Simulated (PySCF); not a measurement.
Unknown: peak-picked proton spectrum

Formula C₆H₁₀. The spectrum was simulated from the full spin Hamiltonian at 500 MHz with 1.2 Hz Lorentzian lines, from shifts rounded to 0.01 ppm and J to 0.1 Hz, couplings under 1 Hz left out.

Maxima in ppm (height), grouped by integral:
2H: 4.983 (10), 4.978 (21), 4.975 (24), 4.972 (21), 4.970 (34), 4.968 (21), 4.965 (24), 4.963 (22), 4.957 (10)
2H: 2.627 (4), 2.622 (8), 2.617 (6), 2.613 (6), 2.608 (9), 2.603 (10), 2.598 (8), 2.595 (7), 2.592 (9), 2.590 (7), 2.587 (8), 2.584 (7), 2.583 (7), 2.578 (11), 2.573 (10), 2.568 (6), 2.565 (9), 2.560 (11), 2.555 (6)
2H: 2.239 (4), 2.238 (3), 2.232 (7), 2.230 (8), 2.220 (10), 2.212 (15), 2.204 (11), 2.200 (7), 2.195 (9), 2.191 (6), 2.187 (8), 2.183 (6), 2.178 (8), 2.176 (8), 2.170 (9), 2.168 (9), 2.162 (4), 2.161 (4)
1H: 2.112 (3), 2.097 (4), 2.095 (6), 2.091 (4), 2.080 (6), 2.076 (9), 2.061 (9), 2.057 (5), 2.046 (4), 2.042 (4), 2.027 (2)
3H: 1.087 (100), 1.073 (97)

[PySCF: GIAO HF/pcSseg-2 shieldings; spin–spin couplings from B3LYP/pcJ-1 (without the spin–dipole term); PBE0-D3(BJ)/def2-SVP structure; one conformer; no solvent; non-relativistic; averaged over atoms made equivalent by symmetry, fast rotation or ring inversion]

δ = σ(ref) − σ, references computed at the same level: ¹H against TMS.

Question: Analyse the multiplets.

Answer: ¹H NMR (500 MHz, computed): δ 4.97 (tt, J = 3.9, 2.5 Hz, 2H), 2.59 (m, 2H), 2.20 (m, 2H), 2.07 (quint of q, J = 9.3, 7.5 Hz, 1H), 1.08 (d, J = 7.5 Hz, 3H). These are first-order names from the parameters used; overlap and second-order distortion can hide them in the list.

Question: What is the compound?

Answer: `C1(=C)CC(C)C1`.

Structure with atom numbers: `[CH2:1]=[C:2]1[CH2:3][CH:4]([CH3:5])[CH2:6]1`. Each H is labelled by its parent atom. Ha(C3), Ha(C6) are cis to C5 on the ring; Hb(C3), Hb(C6) are trans to C5 on the ring.

1. δ 4.97: H(C1), hydrogen on a terminal =CH2 carbon, coupled to Ha(C3)/Ha(C6) (3.9 Hz), Hb(C3)/Hb(C6) (2.5 Hz).
2. δ 2.59: Hb(C3)/Hb(C6), hydrogen on an allylic sp3 CH2, coupled to Ha(C3)/Ha(C6) (17.6 Hz), H(C4) (9.2 Hz), Ha(C3)/Ha(C6) (4.2 Hz), H(C1) (2.5 Hz).
3. δ 2.20: Ha(C3)/Ha(C6), hydrogen on an allylic sp3 CH2, coupled to Hb(C3)/Hb(C6) (17.6 Hz), H(C4) (9.4 Hz), Hb(C3)/Hb(C6) and H(C1) (4.0 Hz).
4. δ 2.07: H(C4), hydrogen on an sp3 CH in a ring, coupled to Ha(C3)/Ha(C6) and Hb(C3)/Hb(C6) (9.3 Hz), H(C5) (7.5 Hz).
5. δ 1.08: H(C5), hydrogen on a methyl carbon, coupled to H(C4) (7.5 Hz).

The shifts were computed for this structure.

Splittings below 1 Hz are ignored in the labels, and close J values are merged. Couplings among chemically equivalent protons are left out too, so labels in AA′BB′ or AA′XX′ sets are apparent multiplicities. Unscaled 3J(H,H) at this level run about 10 % above measured values. Only one conformer was computed, so three-bond couplings in flexible chains and rings are approximate.

Wall time of the runs with 16 atoms in the input: HF/pcSseg-2 NMR shielding, 45 s; B3LYP/pcJ-1 indirect spin-spin coupling, 56 s. They ran on one thread (processor not recorded). Each time covers all that its run computed.
